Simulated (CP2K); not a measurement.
# C2H6Si (SMILES CC[SiH]): PBE/TZV2P-MOLOPT-PBE-GTH (core potential)

What is the energy change on altering one bond length of C2H6Si at PBE/TZV2P-MOLOPT-PBE-GTH (core potential)? 

The calculation is run with CP2K 2026.2.

## Step 1: The structure to begin with

C2H6Si has 9 atoms, charge 0, and is taken as a singlet. As SMILES, `CC[SiH]`. The coordinates come from a PBE0-D4/def2-TZVP relaxation. This is one conformer, not always the lowest.

Bond lengths: C1–C2 1.523 Å, C2–Si3 1.891 Å, C1–H4 1.094 Å, C1–H5 1.093 Å, C1–H6 1.092 Å, C2–H7 1.095 Å, C2–H8 1.111 Å, Si3–H9 1.532 Å. Some angles: C1–C2–Si3 121.0°, C1–C2–H7 111.7°, C1–C2–H8 109.8°, Si3–C2–H7 110.3°, Si3–C2–H8 97.9°, C2–C1–H4 112.0°, C2–C1–H5 111.1°, C2–C1–H6 111.0°, C2–Si3–H9 94.7°, H7–C2–H8 104.1°.

## Step 2: A single-point energy at PBE/TZV2P-MOLOPT-PBE-GTH (core potential)

Input file calc.inp:

```
&global
    project_name calc
    run_type ENERGY
    print_level MEDIUM
&end

&force_eval
    method QS
    &dft
        basis_set_file_name BASIS_MOLOPT_UZH
        potential_file_name POTENTIAL_UZH
        charge 0
        multiplicity 1
        &qs
            method GPW
            eps_default 1.0E-10
        &end
        ! real-space grids
        &mgrid
            cutoff 400
            rel_cutoff 50
            ngrids 4
        &end
        &poisson
            periodic NONE
            poisson_solver MULTIPOLE
        &end
        ! SCF settings
        &scf
            scf_guess ATOMIC
            eps_scf 1.0E-06
            max_scf 100
            added_mos 10
            &diagonalization
                algorithm STANDARD
            &end
            &mixing
                method BROYDEN_MIXING
                alpha 0.3
                nbuffer 8
            &end
        &end
        ! exchange and correlation
        &xc
            &xc_functional PBE
            &end
        &end
        &print
            &moments
                periodic F
                reference COM
                max_moment 1
            &end
            &mo ON
                energies T
                occupation_numbers T
                ndigits 6
                &each
                    qs_scf 0
                &end
                add_last NUMERIC
            &end
            &hirshfeld OFF
            &end
        &end
    &end
    &subsys
        &cell
            abc [angstrom] 9.7 9.9 10.6
            periodic NONE
        &end
        &coord
            C      4.148050     5.482950     4.353500
            C      5.165050     4.423550     4.757300
            Si     6.216750     4.628650     6.314900
            H      3.532750     5.160450     3.508500
            H      4.643650     6.410350     4.055700
            H      3.483250     5.723650     5.185700
            H      5.792650     4.122550     3.911900
            H      4.638650     3.489650     5.049600
            H      5.142750     5.397950     7.091500
        &end
        &kind C
            basis_set TZV2P-MOLOPT-PBE-GTH-q4
            potential GTH-PBE-q4
        &end
        &kind Si
            basis_set TZV2P-MOLOPT-PBE-GTH-q4
            potential GTH-PBE-q4
        &end
        &kind H
            basis_set TZV2P-MOLOPT-PBE-GTH-q1
            potential GTH-PBE-q1
        &end
    &end
&end
```

On the command line:

```console
$ OMP_NUM_THREADS=1 cp2k.psmp -i calc.inp -o calc.out
```

Log:

```text
CP2K| version string:                                       CP2K version 2026.2
[...]
 GLOBAL| Method name                                                        CP2K
[...]
 GLOBAL| Run type                                                         ENERGY
[...]
 DFT| Spin restricted Kohn-Sham (RKS) calculation                            RKS
 DFT| Multiplicity                                                             1
[...]
 DFT| Charge                                                                   0
[...]
 FUNCTIONAL| PBE:
 QS| Method:                                                                 GPW
[...]
 QS| Density cutoff [a.u.]:                                                200.0
[...]
 QS| Relative density cutoff [a.u.]:                                        25.0
[...]
                             - Atoms:                                          9
[...]
                             - Spherical basis functions:                    171
[...]
 Number of electrons:                                                         18
[...]
     1 NoMix/Diag. 0.30E+00    1.9     0.71696150       -18.3229092556 -1.83E+01
[...]
    22 Broy./Diag. 0.30E+00    1.9     0.00000065       -18.7834243153  2.09E-07
  *** SCF run converged in    22 steps ***
[...]
  Overlap energy of the core charge distribution:               0.00000136700280
  Self energy of the core charge distribution:                -45.35964950000895
  Core Hamiltonian energy:                                     13.48230740403010
  Hartree energy:                                              19.86281137582086
  Exchange-correlation energy:                                 -6.76889496217830
  Total energy:                                               -18.78342431533349
[...]
                     Mulliken Population Analysis
 #  Atom  Element  Kind  Atomic population                           Net charge
       1     C        1          3.859540                              0.140460
       2     C        1          3.930254                              0.069746
       3     Si       2          3.749439                              0.250561
       4     H        3          1.057371                             -0.057371
       5     H        3          1.049901                             -0.049901
       6     H        3          1.054019                             -0.054019
       7     H        3          1.065147                             -0.065147
       8     H        3          1.089326                             -0.089326
       9     H        3          1.145003                             -0.145003
 # Total charge                             18.000000                  0.000000
[...]
  Dipole moment [Debye]
    X= -0.1005656E+01 Y=  0.3209764E-01 Z= -0.1065997E+01  Total=      1.4658525
 ENERGY| Total FORCE_EVAL ( QS ) energy [hartree]            -18.783424315333487
[...]
```

It took 52 s on 1 thread of Intel Xeon Platinum 8375C at 2.90GHz (Ice Lake), shared host; peak memory 1.4 GiB.

## Step 3: The distorted shape

Input file mol.inp:

```
&GLOBAL
  PROJECT mol
  RUN_TYPE ENERGY
  PRINT_LEVEL MEDIUM
&END GLOBAL

&FORCE_EVAL
  METHOD QUICKSTEP
  &DFT
    BASIS_SET_FILE_NAME BASIS_MOLOPT_UZH
    POTENTIAL_FILE_NAME POTENTIAL_UZH
    &QS
      METHOD GPW
      EPS_DEFAULT 1.0E-10
    &END QS
    &MGRID
      CUTOFF 400
      REL_CUTOFF 50
      NGRIDS 4
    &END MGRID
    &POISSON
      PERIODIC NONE
      POISSON_SOLVER MULTIPOLE
    &END POISSON
    &SCF
      SCF_GUESS ATOMIC
      EPS_SCF 1.0E-06
      MAX_SCF 50
      &OT
        MINIMIZER DIIS
        PRECONDITIONER FULL_ALL
      &END OT
      &OUTER_SCF
        EPS_SCF 1.0E-06
        MAX_SCF 8
      &END OUTER_SCF
    &END SCF
    &XC
      &XC_FUNCTIONAL PBE
      &END XC_FUNCTIONAL
    &END XC
    &PRINT
      &MOMENTS
        PERIODIC F
        REFERENCE COM
        MAX_MOMENT 1
      &END MOMENTS
      &MO_CUBES
        NLUMO 3
        NHOMO -1
        WRITE_CUBE F
      &END MO_CUBES
      &HIRSHFELD OFF
      &END HIRSHFELD
    &END PRINT
  &END DFT
  &SUBSYS
    &CELL
      ABC 10 9.9 11.1
      PERIODIC NONE
    &END CELL
    &COORD
      UNIT bohr
      C     -1.7179255     0.8202829    -1.9463159
      C      0.2039260    -1.1816930    -1.1832445
      Si     2.7875350    -0.6778448     2.6431599
      H     -2.8806739     0.2108462    -3.5431344
      H     -0.7813772     2.5728149    -2.5090763
      H     -2.9742154     1.2751399    -0.3736858
      H      1.3899181    -1.7505006    -2.7808189
      H     -0.7908258    -2.9465082    -0.6308775
      H      0.7579691     0.7759215     4.1107212
    &END COORD
    &TOPOLOGY
      &CENTER_COORDINATES
      &END CENTER_COORDINATES
    &END TOPOLOGY
    &KIND C
      BASIS_SET TZV2P-MOLOPT-PBE-GTH-q4
      POTENTIAL GTH-PBE-q4
    &END KIND
    &KIND Si
      BASIS_SET TZV2P-MOLOPT-PBE-GTH-q4
      POTENTIAL GTH-PBE-q4
    &END KIND
    &KIND H
      BASIS_SET TZV2P-MOLOPT-PBE-GTH-q1
      POTENTIAL GTH-PBE-q1
    &END KIND
  &END SUBSYS
&END FORCE_EVAL
```

On the command line:

```console
$ OMP_NUM_THREADS=1 cp2k.psmp -i mol.inp > mol.out 2>&1
```

Log (excerpt; [...] marks lines left out):

```text
CP2K| version string:                                       CP2K version 2026.2
[...]
 GLOBAL| Method name                                                        CP2K
[...]
 GLOBAL| Run type                                                         ENERGY
[...]
 DFT| Spin restricted Kohn-Sham (RKS) calculation                            RKS
 DFT| Multiplicity                                                             1
[...]
 DFT| Charge                                                                   0
[...]
 FUNCTIONAL| PBE:
 QS| Method:                                                                 GPW
[...]
 QS| Density cutoff [a.u.]:                                                200.0
[...]
 QS| Relative density cutoff [a.u.]:                                        25.0
[...]
                             - Atoms:                                          9
[...]
                             - Spherical basis functions:                    171
[...]
 Number of electrons:                                                         18
[...]
     1 OT DIIS     0.15E+00    2.0     0.11843132       -16.6142550222 -1.66E+01
[...]
    44 OT DIIS     0.15E+00    1.7     0.00000090       -18.7432730984  5.11E-11
  *** SCF run converged in    44 steps ***
[...]
  Overlap energy of the core charge distribution:               0.00000136645207
  Self energy of the core charge distribution:                -45.35964950000895
  Core Hamiltonian energy:                                     13.22973635130199
  Hartree energy:                                              20.05801501004049
  Exchange-correlation energy:                                 -6.67137632617753
  Total energy:                                               -18.74327309839192
[...]
                     Mulliken Population Analysis
 #  Atom  Element  Kind  Atomic population                           Net charge
       1     C        1          3.894207                              0.105793
       2     C        1          4.009647                             -0.009647
       3     Si       2          3.658969                              0.341031
       4     H        3          1.061161                             -0.061161
[...]
  Dipole moment [Debye]
    X= -0.3203712E+00 Y=  0.9682874E-01 Z= -0.5004878E-02  Total=      0.3347216
[...]
 HOMO - LUMO gap [eV] :    1.406941
 ENERGY| Total FORCE_EVAL ( QS ) energy [hartree]            -18.743273098391924
[...]
```

Wall time 83 s (1 thread of Intel Xeon Platinum 8375C at 2.90GHz (Ice Lake), shared host); peak memory 0.88 GiB.

## Step 4: Summary of results

Level: PBE/TZV2P-MOLOPT-PBE-GTH (core potential).

| quantity | value |
| --- | --- |
| first shape: total energy | -18.78342 Eh |
| first shape: dipole moment | 1.47 D |
| first shape: HOMO energy | -5.18 eV |
| first shape: LUMO energy | -3.29 eV |
| first shape: HOMO–LUMO gap | 1.89 eV |
| distorted shape: total energy | -18.74327 Eh |
| distorted shape: dipole moment | 0.33 D |
| distorted shape: HOMO energy | -5.22 eV |
| distorted shape: LUMO energy | -3.81 eV |
| distorted shape: HOMO–LUMO gap | 1.41 eV |
| energy change with the C2–Si3 bond stretched from 1.891 to 2.458 Å | 1.093 eV |

With the C2–Si3 bond stretched from 1.891 to 2.458 Å the energy rises by 1.09 eV (105 kJ/mol). The first shape isn't relaxed at this level, so the change isn't measured from a minimum.
